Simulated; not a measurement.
Born–Oppenheimer molecular dynamics of BH6N (8 atoms, charge 0, multiplicity 1). It starts at the highest image of a converged band. Of that band: Neighbouring images differ by up to 1.2 eV, so the band resolves the path poorly. A vibrational analysis at the climbing image gives one clearly imaginary mode, 1290i cm⁻¹: a first-order saddle point.

These are results of RKS PBE0-D4/def2-SVP, not measurements.

```
ensemble                      : NVE (velocity Verlet)
time step                     : 0.5 fs
steps asked                   : 200
starting velocities drawn for : 300 K
seed                          : 8908
```

Frames 5 fs apart, positions in Å, forces in eV/Å.

Velocities at 15.0 fs (Å/ps):

```
B -5.89 8.09 5.65
H 28.28 -52.38 -33.88
H 12.53 -1.90 -1.64
H 12.66 1.30 -24.71
H 62.66 -23.95 -27.55
N -3.28 -1.34 1.37
H -10.40 -0.15 1.66
H 3.05 9.00 6.51
```

```xyz
8
Properties=species:S:1:pos:R:3:forces:R:3 time_fs=15.0 energy_less_start_eV=-0.433 T=858
B -0.264 -0.550 0.006 -0.50 2.49 -0.28
H 1.059 -1.111 -0.880 0.11 -1.34 -0.37
H -1.098 -0.867 -0.808 0.11 -0.01 -0.24
H -0.060 -1.275 0.887 0.47 -0.97 0.93
H 1.085 -0.368 -0.770 0.47 0.73 -0.19
N 0.034 0.903 0.221 -0.90 -0.64 0.99
H -0.657 1.564 -0.138 0.30 -0.20 -0.03
H 0.241 1.132 1.207 -0.06 -0.06 -0.82
8
Properties=species:S:1:pos:R:3:forces:R:3 time_fs=20.0 energy_less_start_eV=-0.933 T=1502
B -0.297 -0.487 0.033 0.14 -0.42 0.85
H 1.235 -1.324 -1.062 0.22 -0.03 -0.16
H -1.034 -0.871 -0.851 0.05 0.27 -0.07
H 0.053 -1.360 0.862 -0.14 0.75 -0.46
H 1.421 -0.591 -0.952 0.21 -0.19 -0.23
N 0.008 0.891 0.235 -1.05 -0.99 -0.23
H -0.663 1.541 -0.139 0.03 0.37 -0.45
H 0.260 1.167 1.158 0.53 0.24 0.75
8
Properties=species:S:1:pos:R:3:forces:R:3 time_fs=25.0 energy_less_start_eV=-1.108 T=1730
B -0.328 -0.432 0.071 0.15 -3.09 -0.48
H 1.436 -1.558 -1.284 0.92 1.44 0.13
H -0.960 -0.814 -0.907 -0.09 0.31 0.29
H 0.146 -1.325 0.789 -0.31 0.61 -0.09
H 1.830 -0.849 -1.183 -0.72 -1.51 -0.30
N -0.034 0.872 0.254 -0.37 2.69 1.30
H -0.624 1.567 -0.214 0.63 -0.14 0.10
H 0.359 1.223 1.146 -0.20 -0.30 -0.95
8
Properties=species:S:1:pos:R:3:forces:R:3 time_fs=30.0 energy_less_start_eV=-1.200 T=1849
B -0.357 -0.430 0.098 0.23 -0.12 -1.35
H 1.719 -1.719 -1.515 -1.23 -1.33 -0.18
H -0.919 -0.699 -0.915 -0.65 -0.33 -0.19
H 0.203 -1.210 0.732 0.36 -1.16 1.11
H 2.206 -1.199 -1.448 1.27 1.32 0.15
N -0.083 0.886 0.288 -0.36 1.07 0.00
H -0.481 1.599 -0.298 -0.09 0.30 -0.19
H 0.464 1.253 1.033 0.46 0.26 0.67
8
Properties=species:S:1:pos:R:3:forces:R:3 time_fs=35.0 energy_less_start_eV=-1.165 T=1802
B -0.377 -0.440 0.101 1.31 0.20 0.15
H 1.975 -1.930 -1.756 0.51 0.35 0.04
H -1.004 -0.650 -0.934 -0.02 -0.44 0.59
H 0.273 -1.264 0.849 -1.18 0.75 -0.85
H 2.623 -1.500 -1.714 -0.51 -0.34 -0.04
N -0.135 0.925 0.326 0.93 0.63 -0.10
H -0.330 1.645 -0.385 -0.25 -0.61 0.50
H 0.592 1.286 0.968 -0.79 -0.54 -0.29
8
Properties=species:S:1:pos:R:3:forces:R:3 time_fs=40.0 energy_less_start_eV=-1.120 T=1745
B -0.374 -0.441 0.103 -0.56 2.56 -0.38
H 2.250 -2.100 -1.990 1.44 0.49 0.01
H -1.103 -0.701 -0.842 0.23 -0.20 0.24
H 0.127 -1.212 0.833 0.27 -0.70 0.49
H 3.020 -1.843 -1.986 -1.45 -0.48 -0.01
N -0.177 0.969 0.361 0.45 -2.08 -0.74
H -0.251 1.611 -0.409 -0.58 0.33 -0.30
H 0.623 1.238 0.907 0.21 0.09 0.68
8
Properties=species:S:1:pos:R:3:forces:R:3 time_fs=45.0 energy_less_start_eV=-1.052 T=1659
B -0.378 -0.396 0.103 -0.81 0.05 1.30
H 2.616 -2.255 -2.225 -2.08 -0.16 0.10
H -1.163 -0.798 -0.708 0.01 0.23 -0.64
H 0.004 -1.262 0.881 0.35 0.42 -0.15
H 3.324 -2.200 -2.257 2.08 0.16 -0.09
N -0.206 0.985 0.384 1.22 -0.99 -1.11
H -0.291 1.602 -0.434 -0.19 0.02 0.69
H 0.627 1.193 0.947 -0.58 0.27 -0.10
8
Properties=species:S:1:pos:R:3:forces:R:3 time_fs=50.0 energy_less_start_eV=-1.102 T=1721
B -0.403 -0.348 0.125 -1.27 -2.76 0.88
H 2.915 -2.418 -2.456 0.98 -0.16 -0.09
H -1.196 -0.833 -0.690 0.48 0.74 -0.15
H -0.025 -1.248 0.922 0.22 0.92 -0.49
H 3.693 -2.547 -2.530 -0.98 0.16 0.09
N -0.217 0.982 0.389 0.85 0.13 -0.42
H -0.389 1.637 -0.356 -0.17 0.56 0.04
H 0.547 1.218 1.007 -0.11 0.41 0.14
8
Properties=species:S:1:pos:R:3:forces:R:3 time_fs=55.0 energy_less_start_eV=-1.283 T=1955
B -0.454 -0.348 0.164 -0.52 0.37 -0.54
H 3.277 -2.572 -2.688 1.16 -0.54 -0.18
H -1.145 -0.721 -0.730 -0.28 -0.02 -0.40
H 0.021 -1.089 0.903 0.68 -1.18 1.01
H 3.998 -2.904 -2.801 -1.17 0.54 0.18
N -0.215 0.984 0.384 0.26 1.46 -0.38
H -0.516 1.748 -0.228 -0.02 -0.48 0.24
H 0.432 1.322 1.088 -0.12 -0.15 0.07
8
Properties=species:S:1:pos:R:3:forces:R:3 time_fs=60.0 energy_less_start_eV=-1.107 T=1730
B -0.512 -0.350 0.198 1.58 0.34 0.24
H 3.699 -2.774 -2.934 -1.66 1.34 0.38
H -1.133 -0.600 -0.831 -0.03 -0.39 0.64
H 0.151 -1.093 1.007 -1.14 0.36 -1.01
H 4.243 -3.212 -3.058 1.66 -1.34 -0.38
N -0.207 1.006 0.376 -0.31 0.66 0.89
H -0.667 1.791 -0.073 -0.09 -0.33 -0.49
H 0.284 1.395 1.186 -0.01 -0.63 -0.27
8
Properties=species:S:1:pos:R:3:forces:R:3 time_fs=65.0 energy_less_start_eV=-1.113 T=1735
B -0.540 -0.341 0.233 1.01 1.89 -1.21
H 4.068 -2.934 -3.167 0.76 -1.01 -0.26
H -1.141 -0.568 -0.808 -0.19 -0.46 0.57
H 0.073 -1.071 0.947 -0.21 -0.64 0.27
H 4.540 -3.562 -3.328 -0.76 1.01 0.26
N -0.208 1.037 0.378 -1.35 -0.81 0.41
H -0.819 1.750 -0.016 0.32 -0.11 -0.28
H 0.163 1.356 1.258 0.43 0.13 0.24
8
Properties=species:S:1:pos:R:3:forces:R:3 time_fs=70.0 energy_less_start_eV=-1.161 T=1797
B -0.544 -0.296 0.246 0.66 -0.24 -0.32
H 4.497 -3.142 -3.414 0.36 -0.92 -0.22
H -1.205 -0.637 -0.680 -0.50 -0.05 -0.43
H -0.069 -1.172 0.928 0.10 0.18 0.29
H 4.778 -3.863 -3.584 -0.36 0.92 0.22
N -0.227 1.058 0.392 -0.74 -0.51 1.16
H -0.908 1.689 -0.026 0.52 0.31 0.08
H 0.109 1.322 1.328 -0.03 0.32 -0.78
```

Of the whole run (100 fs, mean temperature of the second half 1768 K): The conserved energy stayed within 0.32 meV per atom of its start (net change 0.024 meV per atom), so the integration is sound. The system heated up, since it started high on the potential surface and ran downhill. A run of 0.1 ps of so small a system gives no equilibrium averages. The orbitals stay closed-shell, which can raise the energy where a bond breaks towards radicals; this wasn't checked here.

The run took 2.7 min on 1 thread of Arm Neoverse V2, on a shared host, peak memory 0.1 GiB.
